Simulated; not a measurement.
Chalcopyrite AgGaSe2, treated with PBEsol (PAW).

Run with plane-wave cutoff 520 eV, 8×8×8 k mesh, Fermi–Dirac smearing 0.01 eV, no spin polarisation, scalar-relativistic PAW data made under PBE.

Computed points:

```json
[
 {"V (Å³/atom)": "23.319", "E − E_lowest (meV/atom)": "7.90"},
 {"V (Å³/atom)": "23.805", "E − E_lowest (meV/atom)": "1.90"},
 {"V (Å³/atom)": "24.291", "E − E_lowest (meV/atom)": "0.00"},
 {"V (Å³/atom)": "24.777", "E − E_lowest (meV/atom)": "1.77"},
 {"V (Å³/atom)": "25.263", "E − E_lowest (meV/atom)": "6.80"}
]
```

**Question.** What bulk modulus B0 and pressure derivative B′ does a third-order Birch–Murnaghan fit give?

**Answer.** V0 = 24.290 Å³/atom, B0 = 60.3 GPa, B′ = 4.8 (fit to the energies at full precision).

Shape and atoms are relaxed at each volume.

Note: the bulk modulus comes from volumes at which shape and atoms were relaxed.

It cost about 40 core-minutes (a rough figure) of CPU time.
